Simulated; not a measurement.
# doublet [BH3]−: levels of theory compared

Aim: a comparison of 6 runs (UHF/6-31G*, UBHLYP/3-21G, UCAM-B3LYP/6-31G*, USVWN5/6-31G*, UCCSDT(Q)/3-21G, UCCSD/3-21G) of doublet [BH3]−. 

The results are computed with an electronic-structure code.

54 further runs of the same task are left out: 54 set aside as unsound or not needed.

## (1) The molecule

[BH3]−: 4 atoms, total charge -1, spin state doublet. SMILES of the parent species: `B`. The shape is that of a PBE0-D4/def2-TZVP optimisation. That shape belongs to the parent species and isn't relaxed for this state.

Bond lengths: B1–H2 1.193 Å, B1–H3 1.193 Å, B1–H4 1.193 Å. Angles: H2–B1–H3 120.0°, H2–B1–H4 120.0°, H3–B1–H4 120.0°.

## (2) The energy at UHF/6-31G(d) (spherical functions) (run 1)

input.yaml

```yaml
crystal:
  periodic: [false, false, false]
  atoms:
    - {symbol: B, position_ang: [0.013900, -0.015100, -0.005100]}
    - {symbol: H, position_ang: [0.982200, 0.381700, 0.568800]}
    - {symbol: H, position_ang: [-0.276200, -1.171800, 0.043000]}
    - {symbol: H, position_ang: [-0.664400, 0.744900, -0.626900]}
basis:
  gaussian: {orbitals: 6-31G_st_-spherical.json}
accuracy: high
hamiltonian: {xc: hf}
total_charge: -1
magnetization: {spin_polarized: true, initial_magnetization: 1}
```

The basis set 6-31G* is read from a file made from the Basis Set Exchange's data (not shown).

Launch:

```bash
dft run input.yaml --threads 1 --pin off --max-ram 2610MiB --events-out events.jsonl --progress --plain --runs-dir runs
```

Standard output:

```text
Warning: RAYON_NUM_THREADS=1 ignored (pool sized by the plan → 1); use --threads N
Functional definition: HF
  name "HF"
  exchange = exact_x
  correlation = 0
417 factors; integrals over basis functions are off by at most 2.5e-9 eV
mean field evaluation 1: about -715.7200 eV, gradient 8.5e0 eV
mean field evaluation 2: about -715.7197 eV, gradient 8.5e0 eV
mean field evaluation 4: about -716.4134 eV, gradient 6.5e-1 eV
mean field evaluation 8: about -716.4206 eV, gradient 1.6e-4 eV
mean field -716.42064476 eV, -26.3279730877 hartree, gradient 2.2e-8 eV, S^2 0.762777; 0 other end points of the search recorded, 0 dependent functions left out
reference -716.42064476 eV, -26.3279730877 hartree; 5, 4 occupied and 15, 16 virtual orbitals, 417 factors
Total energy: -716.42064476 eV, -26.3279730877 hartree
```

It took 0.12 s on 1 thread of Arm Neoverse V1, shared host.

## (3) A single-point energy at UBHLYP/3-21G (run 2)

molecule.yaml

```yaml
crystal:
  periodic: [false, false, false]
  atoms:
    - {symbol: B, position_ang: [0.013900, -0.015100, -0.005100]}
    - {symbol: H, position_ang: [0.982200, 0.381700, 0.568800]}
    - {symbol: H, position_ang: [-0.276200, -1.171800, 0.043000]}
    - {symbol: H, position_ang: [-0.664400, 0.744900, -0.626900]}
basis:
  gaussian: {orbitals: 3-21G.json}
total_charge: -1
magnetization: {spin_polarized: true, initial_magnetization: 1}
hamiltonian: {xc: {name: BHLYP}}
accuracy: high
```

The basis set 3-21G is read from a file made from the Basis Set Exchange's data (not shown).

Launch:

```bash
dft run molecule.yaml --threads 1 --pin off --max-ram 2610MiB --events-out events.jsonl --progress --plain --runs-dir runs
```

Standard output:

```text
Warning: RAYON_NUM_THREADS=1 ignored (pool sized by the plan → 1); use --threads N
Functional definition: BHLYP
  name "BHLYP"
  parameter a = 0.5
  exchange = (1 - a)*b88_x + a*exact_x
  correlation = lyp_c
294 factors; integrals over basis functions are off by at most 3.4e-9 eV
mean field evaluation 1: about -718.3270 eV, gradient 4.0e0 eV
mean field evaluation 2: about -718.4795 eV, gradient 8.3e-1 eV
mean field evaluation 4: about -718.4721 eV, gradient 3.3e-1 eV
mean field evaluation 8: about -718.4734 eV, gradient 3.2e-3 eV
mean field evaluation 16: about -718.4734 eV, gradient 5.2e-8 eV
mean field -718.47342349 eV, -26.4034113146 hartree, gradient 5.2e-8 eV, S^2 0.754290; 0 other end points of the search recorded, 0 dependent functions left out
reference -718.47344163 eV, -26.4034119811 hartree; 5, 4 occupied and 10, 11 virtual orbitals, 294 factors
Total energy: -718.47344163 eV, -26.4034119811 hartree
```

Wall time 0.77 s (1 thread of Arm Neoverse V1, shared host); peak memory 0.095 GiB.

Runs 3 to 5 aren't shown in full; the table further down has their settings and results.

## (4) The energy at UCCSD/3-21G (run 6)

input.yaml

```yaml
crystal:
  periodic: [false, false, false]
  atoms:
    - symbol: B
      position_ang: [0.013900, -0.015100, -0.005100]
    - symbol: H
      position_ang: [0.982200, 0.381700, 0.568800]
    - symbol: H
      position_ang: [-0.276200, -1.171800, 0.043000]
    - symbol: H
      position_ang: [-0.664400, 0.744900, -0.626900]
basis:
  gaussian: {orbitals: 3-21G.json}
total_charge: -1
magnetization: {spin_polarized: true, initial_magnetization: 1}
correlation: {method: ccsd, frozen_orbitals: {B: 1, H: 0}}
accuracy: high
scf: {omitted_lower_state_checks: [cluster_reference, increment]}
```

The basis set 3-21G is read from a file made from the Basis Set Exchange's data (not shown).

Launch:

```bash
dft run input.yaml --threads 1 --pin off --max-ram 2610MiB --events-out events.jsonl --progress --plain --runs-dir runs
```

Standard output:

```text
Warning: RAYON_NUM_THREADS=1 ignored (pool sized by the plan → 1); use --threads N
Functional definition: HF
  name "HF"
  exchange = exact_x
  correlation = 0
these checks for a lower state are left out or cut short: cluster_reference, increment
294 factors; integrals over basis functions are off by at most 3.4e-9 eV
mean field evaluation 1: about -711.9286 eV, gradient 7.8e0 eV
mean field evaluation 2: about -711.9222 eV, gradient 7.8e0 eV
mean field evaluation 4: about -712.5127 eV, gradient 6.8e-1 eV
mean field evaluation 8: about -712.5211 eV, gradient 7.2e-3 eV
mean field -712.52112472 eV, -26.1846683691 hartree, gradient 4.6e-8 eV, S^2 0.762822; 0 other end points of the search recorded, 0 dependent functions left out
1 core orbitals not correlated: weight in the atoms' cores, before any rotation towards them, 1.000 or more for the frozen orbitals, at most 0.000 for the correlated occupied ones
reference -712.52112472 eV, -26.1846683691 hartree; 4, 3 occupied and 10, 11 virtual orbitals, 294 factors
second order -1.64014201 eV of doubles, -0.00000000 eV of singles
cycle   1  -1.97486206 eV  change   -3.3e-1 eV  update   4.2e-2
cycle   2  -2.11137513 eV  change   -1.4e-1 eV  update   1.7e-2
cycle   3  -2.12208825 eV  change   -1.1e-2 eV  update   5.4e-3
cycle   4  -2.12369173 eV  change   -1.6e-3 eV  update   1.6e-3
cycle   5  -2.12346825 eV  change    2.2e-4 eV  update   2.4e-4
cycle   6  -2.12357013 eV  change   -1.0e-4 eV  update   7.1e-5
cycle   7  -2.12357960 eV  change   -9.5e-6 eV  update   1.6e-5
cycle   8  -2.12357075 eV  change    8.8e-6 eV  update   4.4e-6
cycle   9  -2.12357348 eV  change   -2.7e-6 eV  update   7.5e-7
cycle  10  -2.12357295 eV  change    5.2e-7 eV  update   1.6e-7
cycle  11  -2.12357292 eV  change    2.9e-8 eV  update   3.7e-8
cycle  12  -2.12357291 eV  change    1.4e-8 eV  update   1.3e-8
cycle  13  -2.12357283 eV  change    7.6e-8 eV  update   4.6e-8
cycle  14  -2.12357280 eV  change    3.5e-8 eV  update   1.6e-8
cycle  15  -2.12357280 eV  change   -1.2e-9 eV  update   2.6e-9
cycle  16  -2.12357280 eV  change  -2.2e-10 eV  update  6.0e-10
Total energy: -714.64469752 eV, -26.2627082301 hartree
Checks for a lower state left out: cluster_reference, increment
```

Wall time 0.16 s (1 thread of Arm Neoverse V1, shared host).

## (5) All runs side by side

```tsv
run	level	frozen core orbitals	energy (Eh)	⟨S²⟩	wall time
1	UHF/6-31G* (spherical functions)	–	-26.327973	0.763	0.12 s
2	UBHLYP/3-21G	–	-26.403412	0.754	0.77 s
3	UCAM-B3LYP/6-31G* (spherical functions)	–	-26.542478	0.754	1.2 s
4	USVWN5/6-31G* (spherical functions)	–	-26.229271	0.752	0.54 s
5	UCCSDT(Q)/3-21G	1	-26.264048	0.763	0.63 s
6	UCCSD/3-21G	1	-26.262708	0.763	0.16 s
```

## (6) Summary of results

```
                                         quantity         value
                              run 6: total energy  -26.26271 Eh
run 6: correlation energy (1 core orbital frozen)     -78.0 mEh
         run 6: ⟨S²⟩ of the reference determinant         0.763
                             run 6: T1 diagnostic         0.007
```

**Reading.** Totals of different functionals can't be ranked against each other. All runs together took 3.4 s, the longest 1.2 s.
